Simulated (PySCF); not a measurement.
PySCF job for methanol (CH4O), SMILES CO, PBE/def2-TZVPD. Coordinates come from a B3LYP-D3(BJ)/def2-TZVP optimisation.

```python
import numpy as np
from pyscf import gto, scf, dft, lo
from pyscf.data import radii
from pyscf.prop.polarizability import rks as pol

mol = gto.M(
    atom='''
    C    -0.02018001    0.66538577   -0.00000000
    O     0.12219090   -0.74817394    0.00000000
    H    -0.54431661    1.02842057    0.89116193
    H     0.98567192    1.08296822    0.00000001
    H    -0.54431660    1.02842057   -0.89116194
    H    -0.75348591   -1.14673247   -0.00000001
    ''',
    basis='def2-TZVPD',
    charge=0,
    spin=0,
    symmetry=True,
    max_memory=1600,
    verbose=4,
)
mf = dft.RKS(mol, xc='pbe').density_fit(auxbasis='def2-universal-jkfit')
mf.grids.level = 3
mf.conv_tol = 1e-10
mf.max_cycle = 100
mf.kernel()
mf.analyze()

# [left out here: the lines that compute and print the populations, bond orders and multipoles]
```

Log of the run:

```
[...]
cycle= 10 E= -115.632228376664  delta_E= -6.31e-12  |g|= 9.28e-07  |ddm|= 8.29e-06
HOMO (A") = -0.231347089086475  LUMO (A') = -0.0157506362759641  gap/eV = 5.86668
Extra cycle  E= -115.632228376664  delta_E= 5.68e-14  |g|= 7.81e-07  |ddm|= 2.06e-06
converged SCF energy = -115.632228376664
**** SCF Summaries ****
Total Energy =                        -115.632228376663619
Nuclear Repulsion Energy =              40.273455846958058
One-electron Energy =                 -236.864968583531663
Two-electron Energy =                   80.959284359909987
Two-electron Coulomb Energy =           96.317869856605427
DFT Exchange-Correlation Energy =      -15.358585496695433
HOMO-LUMO gap [eV] =                     5.866678301969530
Wave-function symmetry = A'
occupancy for each irrep:     A'   A"
                               7    2
**** MO energy ****
MO #1 (A' #1), energy= -18.7532401961664 occ= 2
MO #2 (A' #2), energy= -9.92059263381667 occ= 2
MO #3 (A' #3), energy= -0.935616145532148 occ= 2
MO #4 (A' #4), energy= -0.620014916938185 occ= 2
MO #5 (A' #5), energy= -0.460765438610984 occ= 2
MO #6 (A" #1), energy= -0.39122955093141 occ= 2
MO #7 (A' #6), energy= -0.381367267769782 occ= 2
MO #8 (A' #7), energy= -0.293982963076406 occ= 2
MO #9 (A" #2), energy= -0.231347089086475 occ= 2
MO #10 (A' #8), energy= -0.0157506362759641 occ= 0
MO #11 (A' #9), energy= 0.0140976202890037 occ= 0
MO #12 (A" #3), energy= 0.0491166291489513 occ= 0
MO #13 (A' #10), energy= 0.0510300167704649 occ= 0
MO #14 (A' #11), energy= 0.0778675179985313 occ= 0
MO #15 (A' #12), energy= 0.0874988466698045 occ= 0
MO #16 (A" #4), energy= 0.0990717273254836 occ= 0
MO #17 (A" #5), energy= 0.123854189337273 occ= 0
MO #18 (A' #13), energy= 0.124413875689108 occ= 0
MO #19 (A' #14), energy= 0.153457647782307 occ= 0
MO #20 (A' #15), energy= 0.182192539119654 occ= 0
MO #21 (A' #16), energy= 0.201515556581139 occ= 0
MO #22 (A' #17), energy= 0.216420842074669 occ= 0
MO #23 (A" #6), energy= 0.222802588134757 occ= 0
MO #24 (A' #18), energy= 0.229932763336789 occ= 0
MO #25 (A" #7), energy= 0.236979700816758 occ= 0
MO #26 (A" #8), energy= 0.256338942718996 occ= 0
MO #27 (A' #19), energy= 0.259057553337609 occ= 0
MO #28 (A' #20), energy= 0.266016820293153 occ= 0
MO #29 (A" #9), energy= 0.282379590236877 occ= 0
MO #30 (A' #21), energy= 0.297089916740798 occ= 0
MO #31 (A' #22), energy= 0.309827906912279 occ= 0
MO #32 (A" #10), energy= 0.328001321931646 occ= 0
MO #33 (A' #23), energy= 0.349598015864438 occ= 0
MO #34 (A' #24), energy= 0.360234303579476 occ= 0
MO #35 (A' #25), energy= 0.380407063253212 occ= 0
MO #36 (A" #11), energy= 0.389421052413367 occ= 0
MO #37 (A' #26), energy= 0.419241181383711 occ= 0
MO #38 (A' #27), energy= 0.455623863616726 occ= 0
MO #39 (A" #12), energy= 0.487371272142368 occ= 0
MO #40 (A" #13), energy= 0.501400717996144 occ= 0
MO #41 (A' #28), energy= 0.516736056081257 occ= 0
MO #42 (A' #29), energy= 0.536709769553904 occ= 0
MO #43 (A' #30), energy= 0.552753558586867 occ= 0
MO #44 (A" #14), energy= 0.559972676108022 occ= 0
MO #45 (A' #31), energy= 0.640526827100033 occ= 0
MO #46 (A' #32), energy= 0.655370356295894 occ= 0
MO #47 (A" #15), energy= 0.664311124017932 occ= 0
MO #48 (A' #33), energy= 0.685565781957539 occ= 0
MO #49 (A' #34), energy= 0.7484986038287 occ= 0
MO #50 (A" #16), energy= 0.830512260078477 occ= 0
MO #51 (A' #35), energy= 0.841909075044825 occ= 0
MO #52 (A' #36), energy= 0.890507684187668 occ= 0
MO #53 (A" #17), energy= 0.940095452311451 occ= 0
MO #54 (A' #37), energy= 0.978153274217423 occ= 0
MO #55 (A" #18), energy= 1.01357682360884 occ= 0
MO #56 (A' #38), energy= 1.05362906083764 occ= 0
MO #57 (A' #39), energy= 1.0780640721064 occ= 0
MO #58 (A' #40), energy= 1.12392590004907 occ= 0
MO #59 (A" #19), energy= 1.53586463154453 occ= 0
MO #60 (A' #41), energy= 1.5417106524938 occ= 0
MO #61 (A" #20), energy= 1.56340526220938 occ= 0
MO #62 (A" #21), energy= 1.59972570726005 occ= 0
MO #63 (A' #42), energy= 1.63283516820057 occ= 0
MO #64 (A" #22), energy= 1.67300015848934 occ= 0
MO #65 (A' #43), energy= 1.6771175143593 occ= 0
MO #66 (A' #44), energy= 1.74846217108571 occ= 0
MO #67 (A' #45), energy= 1.82474721973214 occ= 0
MO #68 (A' #46), energy= 1.96115946780468 occ= 0
MO #69 (A" #23), energy= 1.99456649801546 occ= 0
MO #70 (A' #47), energy= 2.00846110307814 occ= 0
MO #71 (A' #48), energy= 2.1120945508152 occ= 0
MO #72 (A' #49), energy= 2.1342484418493 occ= 0
MO #73 (A" #24), energy= 2.14017575483094 occ= 0
MO #74 (A" #25), energy= 2.3815676518601 occ= 0
MO #75 (A' #50), energy= 2.38925260046494 occ= 0
MO #76 (A' #51), energy= 2.39102002182488 occ= 0
MO #77 (A" #26), energy= 2.40941684256841 occ= 0
MO #78 (A' #52), energy= 2.44687090352285 occ= 0
MO #79 (A" #27), energy= 2.54983366285957 occ= 0
MO #80 (A' #53), energy= 2.58213404651231 occ= 0
MO #81 (A' #54), energy= 2.71903539844365 occ= 0
MO #82 (A' #55), energy= 2.73460036216638 occ= 0
MO #83 (A' #56), energy= 2.84547610169133 occ= 0
MO #84 (A" #28), energy= 2.86752920463784 occ= 0
MO #85 (A' #57), energy= 3.00164744921699 occ= 0
MO #86 (A" #29), energy= 3.0804961479478 occ= 0
MO #87 (A' #58), energy= 3.11922836849527 occ= 0
MO #88 (A' #59), energy= 3.22635664119153 occ= 0
MO #89 (A" #30), energy= 3.2483325387868 occ= 0
MO #90 (A' #60), energy= 3.32110312271094 occ= 0
MO #91 (A" #31), energy= 3.37720272576234 occ= 0
MO #92 (A' #61), energy= 3.4897640359325 occ= 0
MO #93 (A" #32), energy= 3.54780167885374 occ= 0
MO #94 (A' #62), energy= 3.59290366291743 occ= 0
MO #95 (A' #63), energy= 3.8722603670857 occ= 0
MO #96 (A" #33), energy= 4.1911930410546 occ= 0
MO #97 (A' #64), energy= 4.20531259109003 occ= 0
MO #98 (A' #65), energy= 4.40815216349259 occ= 0
MO #99 (A' #66), energy= 4.54403111200115 occ= 0
MO #100 (A" #34), energy= 5.14778873121236 occ= 0
MO #101 (A' #67), energy= 5.24868417894352 occ= 0
MO #102 (A" #35), energy= 5.35376595248694 occ= 0
MO #103 (A" #36), energy= 5.64057244106679 occ= 0
MO #104 (A' #68), energy= 5.71342535209514 occ= 0
MO #105 (A' #69), energy= 5.81359346259419 occ= 0
MO #106 (A' #70), energy= 6.2058014486453 occ= 0
MO #107 (A" #37), energy= 6.3999487517999 occ= 0
MO #108 (A' #71), energy= 6.56204784704143 occ= 0
MO #109 (A" #38), energy= 6.59769882356813 occ= 0
MO #110 (A' #72), energy= 6.97204614302219 occ= 0
MO #111 (A' #73), energy= 7.08439276195223 occ= 0
MO #112 (A' #74), energy= 22.1541615196546 occ= 0
MO #113 (A' #75), energy= 43.5286210324198 occ= 0
 ** Mulliken pop on meta-lowdin orthogonal AOs  **
 ** Mulliken pop  **
pop of  0 C 1s            1.99985
pop of  0 C 2s            1.02192
pop of  0 C 3s            0.00332
pop of  0 C 4s            0.00078
pop of  0 C 5s            0.00021
pop of  0 C 6s            0.00015
pop of  0 C 2px           1.15521
pop of  0 C 2py           0.79730
pop of  0 C 2pz           1.13874
pop of  0 C 3px           0.00268
pop of  0 C 3py           0.00384
pop of  0 C 3pz           0.00259
pop of  0 C 4px           0.00020
pop of  0 C 4py           0.00082
pop of  0 C 4pz           0.00020
pop of  0 C 3dxy          0.00248
pop of  0 C 3dyz          0.00502
pop of  0 C 3dz^2         0.00092
pop of  0 C 3dxz          0.00095
pop of  0 C 3dx2-y2       0.00132
pop of  0 C 4dxy          0.00047
pop of  0 C 4dyz          0.00049
pop of  0 C 4dz^2         0.00033
pop of  0 C 4dxz          0.00018
pop of  0 C 4dx2-y2       0.00024
pop of  0 C 5dxy          0.00030
pop of  0 C 5dyz          0.00097
pop of  0 C 5dz^2         0.00020
pop of  0 C 5dxz          0.00010
pop of  0 C 5dx2-y2       0.00057
pop of  0 C 4f-3          0.00068
pop of  0 C 4f-2          0.00003
pop of  0 C 4f-1          0.00048
pop of  0 C 4f+0          0.00001
pop of  0 C 4f+1          0.00098
pop of  0 C 4f+2          0.00001
pop of  0 C 4f+3          0.00004
pop of  1 O 1s            1.99993
pop of  1 O 2s            1.64096
pop of  1 O 3s            0.00481
pop of  1 O 4s            0.00066
pop of  1 O 5s            0.00028
pop of  1 O 6s            0.00022
pop of  1 O 2px           1.57318
pop of  1 O 2py           1.32877
pop of  1 O 2pz           1.93767
pop of  1 O 3px           0.00353
pop of  1 O 3py           0.00422
pop of  1 O 3pz           0.00651
pop of  1 O 4px           0.00035
pop of  1 O 4py           0.00018
pop of  1 O 4pz           0.00013
pop of  1 O 5px           0.00033
pop of  1 O 5py           0.00049
pop of  1 O 5pz           0.00055
pop of  1 O 3dxy          0.00191
pop of  1 O 3dyz          0.00028
pop of  1 O 3dz^2         0.00311
pop of  1 O 3dxz          0.00219
pop of  1 O 3dx2-y2       0.00390
pop of  1 O 4dxy          0.00012
pop of  1 O 4dyz          0.00011
pop of  1 O 4dz^2         0.00049
pop of  1 O 4dxz          0.00048
pop of  1 O 4dx2-y2       0.00025
pop of  1 O 5dxy          0.00024
pop of  1 O 5dyz          0.00040
pop of  1 O 5dz^2         0.00015
pop of  1 O 5dxz          0.00008
pop of  1 O 5dx2-y2       0.00006
pop of  1 O 4f-3          0.00038
pop of  1 O 4f-2          0.00002
pop of  1 O 4f-1          0.00015
pop of  1 O 4f+0          0.00015
pop of  1 O 4f+1          0.00026
pop of  1 O 4f+2          0.00000
pop of  1 O 4f+3          0.00001
pop of  2 H 1s            0.88992
pop of  2 H 2s            0.00379
pop of  2 H 3s            0.00259
pop of  2 H 2px           0.00026
pop of  2 H 2py           0.00075
pop of  2 H 2pz           0.00060
pop of  2 H 3px           0.00055
pop of  2 H 3py           0.00084
pop of  2 H 3pz           0.00035
pop of  3 H 1s            0.86134
pop of  3 H 2s            0.00451
pop of  3 H 3s            0.00272
pop of  3 H 2px           0.00063
pop of  3 H 2py           0.00048
pop of  3 H 2pz           0.00016
pop of  3 H 3px           0.00031
pop of  3 H 3py           0.00099
pop of  3 H 3pz           0.00054
pop of  4 H 1s            0.88992
pop of  4 H 2s            0.00379
pop of  4 H 3s            0.00259
pop of  4 H 2px           0.00026
pop of  4 H 2py           0.00075
pop of  4 H 2pz           0.00060
pop of  4 H 3px           0.00055
pop of  4 H 3py           0.00084
pop of  4 H 3pz           0.00035
pop of  5 H 1s            0.64414
pop of  5 H 2s            0.00692
pop of  5 H 3s            0.00585
pop of  5 H 2px           0.00169
pop of  5 H 2py           0.00134
pop of  5 H 2pz           0.00465
pop of  5 H 3px           0.00074
pop of  5 H 3py           0.00073
pop of  5 H 3pz           0.00083
 [note: PySCF takes these on meta-Lowdin orbitals]
 ** Mulliken atomic charges  **
charge of    0C =     -0.14460
charge of    1O =     -0.51753
charge of    2H =      0.10035
charge of    3H =      0.12831
charge of    4H =      0.10035
charge of    5H =      0.33312
Dipole moment(X, Y, Z, Debye): -1.39238,  0.73846, -0.00000
Mulliken charges [-0.4218 -0.4339  0.2066  0.1836  0.2066  0.2588] spin [0. 0. 0. 0. 0. 0.]
lowdin charges [-0.1891 -0.1049  0.0745  0.0775  0.0745  0.0676] spin [0. 0. 0. 0. 0. 0.]
meta_lowdin charges [-0.1446 -0.5175  0.1003  0.1283  0.1003  0.3331] spin [0. 0. 0. 0. 0. 0.]
IAO charges [-0.2226 -0.558   0.1304  0.1616  0.1304  0.3582] spin [0. 0. 0. 0. 0. 0.]
bond order C1-O2: Mayer 0.914, Wiberg (Lowdin) 2.013
bond order C1-H3: Mayer 0.950, Wiberg (Lowdin) 0.877
bond order O2-H3: Mayer 0.043, Wiberg (Lowdin) 0.181
bond order C1-H4: Mayer 0.972, Wiberg (Lowdin) 0.878
bond order O2-H4: Mayer 0.004, Wiberg (Lowdin) 0.188
bond order H3-H4: Mayer 0.026, Wiberg (Lowdin) 0.114
bond order C1-H5: Mayer 0.950, Wiberg (Lowdin) 0.877
bond order O2-H5: Mayer 0.043, Wiberg (Lowdin) 0.181
bond order H3-H5: Mayer 0.026, Wiberg (Lowdin) 0.115
bond order H4-H5: Mayer 0.026, Wiberg (Lowdin) 0.114
bond order C1-H6: Mayer 0.015, Wiberg (Lowdin) 0.193
bond order O2-H6: Mayer 0.937, Wiberg (Lowdin) 1.175
dipole / D [-1.3924  0.7385 -0.    ] traceless quadrupole (Buckingham) / D A [[ 1.2237  3.2943  0.    ]
 [ 3.2943  0.0181  0.    ]
 [ 0.      0.     -1.2418]]
ESP charges [ 0.0141 -0.558   0.0313  0.101   0.0313  0.3804]
Isotropic polarizability 22.347203983
Polarizability anisotropy 3.55505530623
```

The calculation finished and met its thresholds. The plain Löwdin charges and the Wiberg indices built on them are distorted by this large, diffuse basis: C–O is a single bond (Mayer 0.914) despite the index of 2.013, and the other schemes all make O more negative than C. The polarizability is in bohr³, and the printed anisotropy uses only the diagonal elements of the tensor.
